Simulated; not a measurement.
Born–Oppenheimer molecular dynamics of CH7FSi (10 atoms, charge 0, multiplicity 1). It starts at the highest image of a converged band. Of that band: Neighbouring images differ by up to 1.6 eV, so the band resolves the path poorly. A vibrational analysis at the climbing image gives one clearly imaginary mode, 1087i cm⁻¹: a first-order saddle point.

The calculation used RKS B3LYP/def2-SVP.

```
ensemble                      : NVE (velocity Verlet)
time step                     : 0.5 fs
steps asked                   : 200
starting velocities drawn for : 300 K
seed                          : 11276
```

Frames 0.5 fs apart, positions in Å.

Velocities at 65 fs (Å/ps):

```
Si -8.29 1.80 -13.60
C 11.91 -5.16 47.14
H 24.51 -0.52 25.58
H -7.40 3.01 71.97
H -4.69 -15.63 24.43
H -6.54 18.20 -35.64
H -57.61 -12.30 -19.72
H -39.05 -2.57 -10.80
F 8.76 -0.55 -14.88
H 14.62 31.66 41.91
```

```xyz
10
Properties=species:S:1:pos:R:3 time_fs=65 energy_less_start_eV=-2.759 T=2968
Si -0.666 0.157 -0.743
C 0.494 -0.064 4.152
H 0.964 -0.064 5.120
H -0.053 -0.986 4.034
H 1.227 0.081 3.337
H 0.634 0.529 -0.127
H -0.913 1.313 -1.703
H -0.417 -1.276 -1.224
F -1.891 0.069 0.325
H -0.220 0.756 4.177
10
Properties=species:S:1:pos:R:3 time_fs=65.5 energy_less_start_eV=-2.768 T=2977
Si -0.670 0.158 -0.750
C 0.500 -0.066 4.176
H 0.977 -0.064 5.134
H -0.058 -0.985 4.069
H 1.224 0.073 3.349
H 0.631 0.538 -0.144
H -0.942 1.306 -1.712
H -0.437 -1.276 -1.229
F -1.886 0.068 0.317
H -0.213 0.773 4.197
10
Properties=species:S:1:pos:R:3 time_fs=66 energy_less_start_eV=-2.775 T=2984
Si -0.674 0.159 -0.757
C 0.506 -0.069 4.199
H 0.992 -0.065 5.149
H -0.062 -0.986 4.105
H 1.221 0.065 3.362
H 0.628 0.548 -0.161
H -0.971 1.297 -1.722
H -0.457 -1.275 -1.235
F -1.882 0.068 0.310
H -0.206 0.789 4.218
10
Properties=species:S:1:pos:R:3 time_fs=66.5 energy_less_start_eV=-2.780 T=2989
Si -0.678 0.160 -0.764
C 0.512 -0.071 4.222
H 1.009 -0.065 5.167
H -0.067 -0.988 4.139
H 1.218 0.057 3.376
H 0.624 0.557 -0.176
H -1.001 1.287 -1.731
H -0.479 -1.271 -1.242
F -1.878 0.068 0.302
H -0.198 0.804 4.237
10
Properties=species:S:1:pos:R:3 time_fs=67 energy_less_start_eV=-2.785 T=2994
Si -0.682 0.161 -0.771
C 0.518 -0.073 4.245
H 1.028 -0.066 5.187
H -0.073 -0.990 4.173
H 1.214 0.048 3.391
H 0.621 0.567 -0.191
H -1.030 1.274 -1.740
H -0.501 -1.266 -1.250
F -1.873 0.068 0.295
H -0.190 0.818 4.256
10
Properties=species:S:1:pos:R:3 time_fs=67.5 energy_less_start_eV=-2.789 T=2997
Si -0.686 0.162 -0.778
C 0.523 -0.074 4.268
H 1.048 -0.067 5.209
H -0.079 -0.994 4.207
H 1.210 0.039 3.407
H 0.617 0.576 -0.205
H -1.060 1.260 -1.750
H -0.523 -1.260 -1.258
F -1.869 0.067 0.288
H -0.179 0.830 4.275
10
Properties=species:S:1:pos:R:3 time_fs=68 energy_less_start_eV=-2.790 T=2998
Si -0.690 0.162 -0.785
C 0.528 -0.076 4.291
H 1.070 -0.069 5.233
H -0.084 -0.997 4.240
H 1.205 0.029 3.423
H 0.614 0.586 -0.218
H -1.090 1.245 -1.759
H -0.545 -1.252 -1.266
F -1.865 0.067 0.281
H -0.168 0.839 4.294
10
Properties=species:S:1:pos:R:3 time_fs=68.5 energy_less_start_eV=-2.789 T=2997
Si -0.694 0.163 -0.792
C 0.533 -0.077 4.314
H 1.093 -0.070 5.257
H -0.089 -0.999 4.273
H 1.200 0.019 3.440
H 0.611 0.596 -0.231
H -1.119 1.228 -1.768
H -0.568 -1.244 -1.276
F -1.861 0.067 0.274
H -0.154 0.846 4.313
10
Properties=species:S:1:pos:R:3 time_fs=69 energy_less_start_eV=-2.783 T=2991
Si -0.697 0.164 -0.799
C 0.538 -0.078 4.337
H 1.116 -0.071 5.281
H -0.094 -1.001 4.306
H 1.196 0.008 3.457
H 0.607 0.605 -0.243
H -1.148 1.210 -1.777
H -0.590 -1.235 -1.286
F -1.857 0.067 0.267
H -0.139 0.849 4.331
10
Properties=species:S:1:pos:R:3 time_fs=69.5 energy_less_start_eV=-2.774 T=2982
Si -0.701 0.165 -0.807
C 0.542 -0.079 4.359
H 1.139 -0.072 5.304
H -0.097 -1.001 4.338
H 1.191 -0.004 3.474
H 0.604 0.615 -0.255
H -1.177 1.192 -1.787
H -0.611 -1.226 -1.298
F -1.854 0.067 0.261
H -0.122 0.850 4.350
10
Properties=species:S:1:pos:R:3 time_fs=70 energy_less_start_eV=-2.761 T=2970
Si -0.705 0.166 -0.814
C 0.546 -0.079 4.382
H 1.162 -0.074 5.326
H -0.100 -1.000 4.370
H 1.186 -0.016 3.492
H 0.600 0.625 -0.266
H -1.205 1.173 -1.796
H -0.632 -1.216 -1.310
F -1.850 0.067 0.254
H -0.103 0.848 4.369
10
Properties=species:S:1:pos:R:3 time_fs=70.5 energy_less_start_eV=-2.746 T=2956
Si -0.708 0.167 -0.822
C 0.550 -0.080 4.405
H 1.184 -0.075 5.346
H -0.101 -0.997 4.401
H 1.182 -0.028 3.510
H 0.597 0.634 -0.277
H -1.233 1.153 -1.807
H -0.652 -1.208 -1.324
F -1.847 0.066 0.248
H -0.084 0.844 4.389
```

Of the whole run (100 fs, mean temperature of the second half 2891 K): The conserved energy stayed within 0.089 meV per atom of its start (net change 0.026 meV per atom), so the integration is sound. The kinetic energy rose, since the run started high on the potential surface and went downhill. It ends in pieces (CH4 + FH3Si), so much of that is their flight and rotation, not heat. A run of 0.1 ps of so small a system gives no equilibrium averages. The orbitals stay closed-shell, which can raise the energy where a bond breaks towards radicals; this wasn't checked here.

Time of the run: 8 min on 1 thread of Arm Neoverse V1, on a shared host, peak memory 0.17 GiB.
